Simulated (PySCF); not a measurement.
The vertical singlet excitations below were computed for one of the candidates. Level of theory: TDDFT PBE0/def2-SVPD, vertical, gas phase, core orbitals frozen in the response in PySCF 2.14.0, density-fitted response routines. Geometries: GFN2-xTB, one conformer each.

| state | E (eV) | f |
| --- | --- | --- |
| S1 | 5.54 | 0.179 |
| S2 | 6.13 | 0.060 |
| S3 | 6.35 | 0.0067 |
| S4 | 6.89 | 0.020 |
| S5 | 6.99 | 0.037 |
| S6 | 7.11 | 0.089 |
| S7 | 7.20 | 0.025 |
| S8 | 7.51 | 0.109 |

Question: Which structure fits? All have the formula C5H11P.
A. `C=CPCCC`
B. `C1C(C1)PCC`
C. `P(C)(C1CC1)C`

Answer: A. Its S1, at 5.54 eV, is the lowest among the candidates; the nearest of the others has S1 at 6.13 eV. S1 is HOMO→LUMO (94%). Löwdin shares by element: HOMO phosphorus 48%, carbon 39% or more; LUMO carbon 64% or more, phosphorus 12%, hydrogen 6% or more (atoms not listed hold the other 18%). At the same level the other candidates give, for their lowest levels:
- `CCPC1CC1`: 6.13 eV (f 0.060); 6.22 eV (f 0.057); 6.81 eV (f 0.007); 6.97 eV (f 0.043); 7.19 eV (f 0.031); T1 5.17 eV; HOMO -6.62, LUMO 0.58 eV
- `CP(C)C1CC1`: 6.34 eV (f 0.070); 6.44 eV (f 0.074); 6.64 eV (f 0.073); 6.99 eV (f 0.098); 7.33 eV (f 0.037); T1 5.32 eV; HOMO -6.52, LUMO 0.84 eV

The values belong to the conformer `[CH2:1]=[CH:2][PH:3][CH2:4][CH2:5][CH3:6]`: C1–C2–P3–C4 -120°, C2–P3–C4–C5 169°, P3–C4–C5–C6 176°.
Triplets come from the Tamm–Dancoff approximation.

Cost: 3 timed runs behind this (TDDFT PBE0/def2-SVPD; inputs of 17 atoms) took 32 to 33 s of wall time each, on one thread of Arm Neoverse V1 or Arm Neoverse V2. The hosts were shared with other jobs, which can slow a run.
